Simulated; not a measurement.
# Nudged elastic band run: BFH$_{4}$N

input.yaml

```yaml
crystal:
  periodic: [false, false, false]
  atoms:
    - { symbol: B, position_ang: [0.025729, 0.017327, -0.209732] }
    - { symbol: H, position_ang: [0.079379, 0.083907, 0.995215] }
    - { symbol: H, position_ang: [0.991868, 0.016426, -0.933569] }
    - { symbol: F, position_ang: [-1.165871, -0.059748, -0.771932] }
    - { symbol: "N", position_ang: [0.336915, -0.268451, 3.437262] }
    - { symbol: H, position_ang: [-0.660057, -0.542677, 3.519693] }
    - { symbol: H, position_ang: [0.279437, 0.753219, 3.608062] }
magnetization:
  spin_polarized: true
  initial_magnetization: 1
basis:
  gaussian: { orbitals: def2-SVP }
hamiltonian:
  xc: b3lyp
  dispersion: d4
neb:
  order_check: false
  images: 7
  f_tol: 0.03
  max_iterations: 60
  final_atoms:
    - { symbol: B, position_ang: [0.12957625, 0.19642464, 0.40800615] }
    - { symbol: H, position_ang: [-0.81226978, 0.75960485, 2.33242361] }
    - { symbol: H, position_ang: [1.19595015, -0.3351326, 0.14233758] }
    - { symbol: F, position_ang: [-1.02303951, -0.32562196, -0.13262744] }
    - { symbol: "N", position_ang: [-0.07058336, 0.12276772, 2.03047857] }
    - { symbol: H, position_ang: [-0.32695133, -0.82247454, 2.36635051] }
    - { symbol: H, position_ang: [0.79471759, 0.40443489, 2.49803001] }
  initial_path:
    images:
      - { positions_ang: [[0.025729, 0.017327, -0.209732], [0.079379, 0.083907, 0.995215], [0.991868, 0.016426, -0.933569], [-1.165871, -0.059748, -0.771932], [0.336915, -0.268451, 3.437262], [-0.660057, -0.542677, 3.519693], [0.279437, 0.753219, 3.608062]] }
      - { positions_ang: [[0.01923706, 0.01253765, -0.15729942], [0.05953694, 0.06295329, 1.1064105], [1.00144049, 0.01180369, -0.84897187], [-1.16026648, -0.0456446, -0.74389955], [0.25274786, -0.20086128, 3.27794544], [-0.61885289, -0.59954624, 3.47254797], [0.33355702, 0.75876049, 3.53826592]] }
      - { positions_ang: [[0.01274512, 0.00774831, -0.10486685], [0.03969488, 0.04199958, 1.217606], [1.01101299, 0.00718138, -0.76437473], [-1.15466197, -0.03154121, -0.71586709], [0.16858071, -0.13327155, 3.11862888], [-0.57764877, -0.65641549, 3.42540294], [0.38767703, 0.76430198, 3.46846985]] }
      - { positions_ang: [[0.00625318, 0.00295896, -0.05243427], [0.01985282, 0.02104587, 1.3288015], [1.02058548, 0.00255907, -0.6797776], [-1.14905745, -0.01743781, -0.68783464], [0.08441357, -0.06568183, 2.95931233], [-0.53644466, -0.71328473, 3.37825791], [0.44179705, 0.76984347, 3.39867377]] }
      - { positions_ang: [[-0.00023876, -0.00183038, -1.69e-06], [1.077e-05, 9.216e-05, 1.439997], [1.03015797, -0.00206324, -0.59518047], [-1.14345293, -0.00333442, -0.65980219], [0.00024643, 0.00190789, 2.79999577], [-0.49524054, -0.77015397, 3.33111289], [0.49591707, 0.77538496, 3.32887769]] }
      - { positions_ang: [[0.03221499, 0.04773337, 0.10200027], [-0.20305937, 0.18997033, 1.66310365], [1.07160602, -0.08533058, -0.41080096], [-1.11334958, -0.0839063, -0.5280085], [-0.01746102, 0.03212285, 2.60761647], [-0.45316824, -0.78323411, 3.08992229], [0.5706172, 0.68264744, 3.12116577]] }
      - { positions_ang: [[0.06466875, 0.09729713, 0.20400223], [-0.40612951, 0.37984851, 1.88621031], [1.11305406, -0.16859792, -0.22642145], [-1.08324622, -0.16447819, -0.39621482], [-0.03516847, 0.06233781, 2.41523717], [-0.41109594, -0.79631426, 2.8487317], [0.64531733, 0.58990993, 2.91345385]] }
      - { positions_ang: [[0.0971225, 0.14686088, 0.30600419], [-0.60919964, 0.56972668, 2.10931696], [1.1545021, -0.25186526, -0.04204193], [-1.05314287, -0.24505007, -0.26442113], [-0.05287591, 0.09255277, 2.22285787], [-0.36902363, -0.8093944, 2.60754111], [0.72001746, 0.49717241, 2.70574193]] }
      - { positions_ang: [[0.12957625, 0.19642464, 0.40800615], [-0.81226978, 0.75960485, 2.33242361], [1.19595015, -0.3351326, 0.14233758], [-1.02303951, -0.32562196, -0.13262744], [-0.07058336, 0.12276772, 2.03047857], [-0.32695133, -0.82247454, 2.36635051], [0.79471759, 0.40443489, 2.49803001]] }
```

Launched with:

```bash
$ dft run input.yaml --threads 1 --pin off --max-ram 2048MiB --backend cpu --events-out ev --progress --plain --runs-dir out
```

Output, in part (warnings, iteration lines):

```
NEB end point (image 0): max|allowed force component| = 2.510e-2 eV/Å (the criterion of neb.relax_end_points is 1.000e-2)
NEB end point (image 8): max|allowed force component| = 2.451e-2 eV/Å (the criterion of neb.relax_end_points is 1.000e-2)
NEB iter   1: max|band force component| = 2.487e1 eV/Å  barrier→ = 4.3716 eV  barrier← = 5.6393 eV  Δτ_max = 0.2000 Å  (321 SCF iters)
NEB iter   2: max|band force component| = 1.362e0 eV/Å  barrier→ = 0.8761 eV  barrier← = 2.1438 eV  Δτ_max = 0.1953 Å  (254 SCF iters)
NEB iter   3: max|band force component| = 2.213e0 eV/Å  barrier→ = 0.7410 eV  barrier← = 2.0087 eV  Δτ_max = 0.1019 Å  (232 SCF iters)
NEB iter   4: max|band force component| = 1.235e0 eV/Å  barrier→ = 0.6668 eV  barrier← = 1.9345 eV  Δτ_max = 0.1003 Å  (221 SCF iters)
NEB iter   5: max|band force component| = 1.129e0 eV/Å  barrier→ = 0.6100 eV  barrier← = 1.8777 eV  Δτ_max = 0.0995 Å  (218 SCF iters)
NEB iter   6: max|band force component| = 1.277e0 eV/Å  barrier→ = 0.5144 eV  barrier← = 1.7821 eV  Δτ_max = 0.0506 Å  (219 SCF iters)
NEB iter   7: max|band force component| = 7.987e-1 eV/Å  barrier→ = 0.4786 eV  barrier← = 1.7463 eV  Δτ_max = 0.1020 Å  (223 SCF iters)
NEB iter   8: max|band force component| = 1.030e0 eV/Å  barrier→ = 0.3475 eV  barrier← = 1.6152 eV  Δτ_max = 0.0507 Å  (218 SCF iters)
NEB iter   9: max|band force component| = 5.411e-1 eV/Å  barrier→ = 0.2958 eV  barrier← = 1.5635 eV  Δτ_max = 0.1008 Å  (222 SCF iters)
NEB iter  10: max|band force component| = 6.008e-1 eV/Å  barrier→ = 0.3612 eV  barrier← = 1.6289 eV  Δτ_max = 0.0501 Å  (216 SCF iters)
NEB iter  11: max|band force component| = 6.818e-1 eV/Å  barrier→ = 0.3542 eV  barrier← = 1.6220 eV  Δτ_max = 0.0251 Å  (222 SCF iters)
NEB iter  12: max|band force component| = 5.935e-1 eV/Å  barrier→ = 0.3455 eV  barrier← = 1.6132 eV  Δτ_max = 0.0250 Å  (220 SCF iters)
NEB iter  13: max|band force component| = 6.154e-1 eV/Å  barrier→ = 0.3404 eV  barrier← = 1.6081 eV  Δτ_max = 0.0500 Å  (218 SCF iters)
NEB iter  14: max|band force component| = 7.190e-1 eV/Å  barrier→ = 0.3168 eV  barrier← = 1.5845 eV  Δτ_max = 0.0501 Å  (210 SCF iters)
NEB iter  15: max|band force component| = 7.966e-1 eV/Å  barrier→ = 0.2795 eV  barrier← = 1.5472 eV  Δτ_max = 0.0500 Å  (208 SCF iters)
NEB iter  16: max|band force component| = 8.549e-1 eV/Å  barrier→ = 0.2230 eV  barrier← = 1.4907 eV  Δτ_max = 0.0499 Å  (205 SCF iters)
NEB iter  17: max|band force component| = 7.757e-1 eV/Å  barrier→ = 0.1695 eV  barrier← = 1.4372 eV  Δτ_max = 0.0997 Å  (225 SCF iters)
NEB iter  18: max|band force component| = 1.470e0 eV/Å  barrier→ = 0.1047 eV  barrier← = 1.3724 eV  Δτ_max = 0.0504 Å  (213 SCF iters)
NEB iter  19: max|band force component| = 1.025e0 eV/Å  barrier→ = 0.0103 eV  barrier← = 1.2780 eV  Δτ_max = 0.0999 Å  (225 SCF iters)
NEB iter  20: max|band force component| = 9.518e-1 eV/Å  barrier→ = 0.0482 eV  barrier← = 1.3159 eV  Δτ_max = 0.0520 Å  (217 SCF iters)
NEB iter  21: max|band force component| = 6.525e-1 eV/Å  barrier→ = 0.0000 eV  barrier← = 1.2677 eV  Δτ_max = 0.0999 Å  (222 SCF iters)
NEB iter  22: max|band force component| = 6.633e-1 eV/Å  barrier→ = 0.0020 eV  barrier← = 1.2697 eV  Δτ_max = 0.1018 Å  (223 SCF iters)
NEB iter  23: max|band force component| = 1.127e0 eV/Å  barrier→ = 0.1388 eV  barrier← = 1.4065 eV  Δτ_max = 0.0502 Å  (223 SCF iters)
NEB iter  24: max|band force component| = 1.245e0 eV/Å  barrier→ = 0.1638 eV  barrier← = 1.4315 eV  Δτ_max = 0.0500 Å  (214 SCF iters)
NEB iter  25: max|band force component| = 1.237e0 eV/Å  barrier→ = 0.1645 eV  barrier← = 1.4322 eV  Δτ_max = 0.0979 Å  (222 SCF iters)
NEB iter  26: max|band force component| = 1.690e0 eV/Å  barrier→ = 0.1671 eV  barrier← = 1.4348 eV  Δτ_max = 0.0509 Å  (211 SCF iters)
NEB iter  27: max|band force component| = 1.408e0 eV/Å  barrier→ = 0.0811 eV  barrier← = 1.3488 eV  Δτ_max = 0.1000 Å  (208 SCF iters)
NEB iter  28: max|band force component| = 1.767e0 eV/Å  barrier→ = 0.0653 eV  barrier← = 1.3330 eV  Δτ_max = 0.2000 Å  (219 SCF iters)
NEB iter  29: max|band force component| = 2.328e0 eV/Å  barrier→ = 0.0226 eV  barrier← = 1.2903 eV  Δτ_max = 0.2000 Å  (227 SCF iters)
NEB iter  30: max|band force component| = 4.348e0 eV/Å  barrier→ = 0.0000 eV  barrier← = 1.2677 eV  Δτ_max = 0.1004 Å  (223 SCF iters)
NEB iter  31: max|band force component| = 3.737e0 eV/Å  barrier→ = 0.0000 eV  barrier← = 1.2677 eV  Δτ_max = 0.2000 Å  (211 SCF iters)
NEB iter  32: max|band force component| = 3.338e0 eV/Å  barrier→ = 0.0000 eV  barrier← = 1.2677 eV  Δτ_max = 0.2000 Å  (231 SCF iters)
NEB iter  33: max|band force component| = 5.343e0 eV/Å  barrier→ = 0.2650 eV  barrier← = 1.5327 eV  Δτ_max = 0.0972 Å  (220 SCF iters)
NEB iter  34: max|band force component| = 3.457e0 eV/Å  barrier→ = 0.0000 eV  barrier← = 1.2677 eV  Δτ_max = 0.2000 Å  (219 SCF iters)
NEB iter  35: max|band force component| = 2.881e0 eV/Å  barrier→ = 0.0182 eV  barrier← = 1.2859 eV  Δτ_max = 0.1975 Å  (228 SCF iters)
NEB iter  36: max|band force component| = 1.169e0 eV/Å  barrier→ = 0.0494 eV  barrier← = 1.3171 eV  Δτ_max = 0.2000 Å  (226 SCF iters)
NEB iter  37: max|band force component| = 1.815e0 eV/Å  barrier→ = 0.2282 eV  barrier← = 1.4959 eV  Δτ_max = 0.1018 Å  (230 SCF iters)
NEB iter  38: max|band force component| = 6.312e-1 eV/Å  barrier→ = 0.0000 eV  barrier← = 1.2677 eV  Δτ_max = 0.2000 Å  (220 SCF iters)
NEB iter  39: max|band force component| = 8.849e0 eV/Å  barrier→ = 0.0000 eV  barrier← = 1.2677 eV  Δτ_max = 0.0977 Å  (224 SCF iters)
NEB iter  40: max|band force component| = 1.811e0 eV/Å  barrier→ = 0.0000 eV  barrier← = 1.2677 eV  Δτ_max = 0.1989 Å  (222 SCF iters)
NEB iter  41: max|band force component| = 1.450e0 eV/Å  barrier→ = 0.0492 eV  barrier← = 1.3169 eV  Δτ_max = 0.1989 Å  (215 SCF iters)
NEB iter  42: max|band force component| = 1.775e0 eV/Å  barrier→ = 0.0000 eV  barrier← = 1.2677 eV  Δτ_max = 0.1946 Å  (223 SCF iters)
NEB iter  43: max|band force component| = 1.848e0 eV/Å  barrier→ = 0.0000 eV  barrier← = 1.2677 eV  Δτ_max = 0.2000 Å  (227 SCF iters)
NEB iter  44: max|band force component| = 4.503e0 eV/Å  barrier→ = 0.0000 eV  barrier← = 1.2677 eV  Δτ_max = 0.1006 Å  (222 SCF iters)
NEB iter  45: max|band force component| = 1.101e0 eV/Å  barrier→ = 0.0000 eV  barrier← = 1.2677 eV  Δτ_max = 0.1995 Å  (220 SCF iters)
NEB iter  46: max|band force component| = 1.045e0 eV/Å  barrier→ = 0.0000 eV  barrier← = 1.2677 eV  Δτ_max = 0.1980 Å  (216 SCF iters)
NEB iter  47: max|band force component| = 1.078e0 eV/Å  barrier→ = 0.0000 eV  barrier← = 1.2677 eV  Δτ_max = 0.2000 Å  (214 SCF iters)
NEB iter  48: max|band force component| = 1.355e0 eV/Å  barrier→ = 0.0000 eV  barrier← = 1.2677 eV  Δτ_max = 0.2000 Å  (215 SCF iters)
NEB iter  49: max|band force component| = 9.676e-1 eV/Å  barrier→ = 0.0000 eV  barrier← = 1.2677 eV  Δτ_max = 0.2000 Å  (221 SCF iters)
NEB iter  50: max|band force component| = 1.300e0 eV/Å  barrier→ = 0.0000 eV  barrier← = 1.2677 eV  Δτ_max = 0.0994 Å  (221 SCF iters)
NEB iter  51: max|band force component| = 8.696e-1 eV/Å  barrier→ = 0.0000 eV  barrier← = 1.2677 eV  Δτ_max = 0.1000 Å  (218 SCF iters)
NEB iter  52: max|band force component| = 1.073e0 eV/Å  barrier→ = 0.0000 eV  barrier← = 1.2677 eV  Δτ_max = 0.1006 Å  (220 SCF iters)
NEB iter  53: max|band force component| = 1.322e0 eV/Å  barrier→ = 0.0000 eV  barrier← = 1.2677 eV  Δτ_max = 0.0507 Å  (219 SCF iters)
NEB iter  54: max|band force component| = 1.395e0 eV/Å  barrier→ = 0.0000 eV  barrier← = 1.2677 eV  Δτ_max = 0.1014 Å  (220 SCF iters)
NEB iter  55: max|band force component| = 1.582e0 eV/Å  barrier→ = 0.0000 eV  barrier← = 1.2677 eV  Δτ_max = 0.2000 Å  (212 SCF iters)
NEB iter  56: max|band force component| = 1.226e0 eV/Å  barrier→ = 0.0000 eV  barrier← = 1.2677 eV  Δτ_max = 0.1991 Å  (223 SCF iters)
NEB iter  57: max|band force component| = 1.203e0 eV/Å  barrier→ = 0.0000 eV  barrier← = 1.2677 eV  Δτ_max = 0.1986 Å  (219 SCF iters)
NEB iter  58: max|band force component| = 1.718e0 eV/Å  barrier→ = 0.0000 eV  barrier← = 1.2677 eV  Δτ_max = 0.1007 Å  (219 SCF iters)
NEB iter  59: max|band force component| = 1.302e0 eV/Å  barrier→ = 0.0000 eV  barrier← = 1.2677 eV  Δτ_max = 0.1989 Å  (213 SCF iters)
NEB iter  60: max|band force component| = 1.452e0 eV/Å  barrier→ = 0.0000 eV  barrier← = 1.2677 eV  Δτ_max = 0.1023 Å  (215 SCF iters)
Error: NEB band did not converge after 60 iterations: max|band force component| = 1.45e0 eV/Å (threshold 3.0e-2); raise `neb.max_iterations` in a new run, which can start from the last band evaluated (`neb.initial_path`, with `crystal.atoms` and `neb.final_atoms` set to its first and last images), …
```

It did not converge within its limit. The band didn't meet its force threshold, so its energies are provisional: the largest band force was still 1.45 eV/Å, and over the last iterations the top stayed at 0.00 eV. Neighbouring images lie up to 2.2 Å apart, so the band is torn or far too coarse. Inner images lie below an end point, which means an intermediate or an end that isn't the lowest structure nearby.

Final band (atoms are numbered from 1 in the order of the input):

```
image  path coordinate (Å)  energy (kcal/mol)  B1–H2 (Å)  B1–N5 (Å)  H2–N5 (Å)
    0                 0.00                0.0       1.21       3.67       2.48
    1                 1.64               -0.8       1.14       2.68       2.35
    2                 3.32              -37.3       1.34       1.41       2.19
    3                 5.06              -33.4       2.84       1.40       2.29
    4                 6.88              -27.8       4.00       1.40       2.98
    5                 9.08              -35.2       4.10       1.39       3.14
    6                11.28              -29.1       2.28       1.64       1.04
    7                13.48              -29.2       2.21       1.64       1.02
    8                15.68              -29.2       2.22       1.64       1.02
```

The run took 16 min on 1 thread of Arm Neoverse V1 (shared host), peak memory 0.14 GiB.
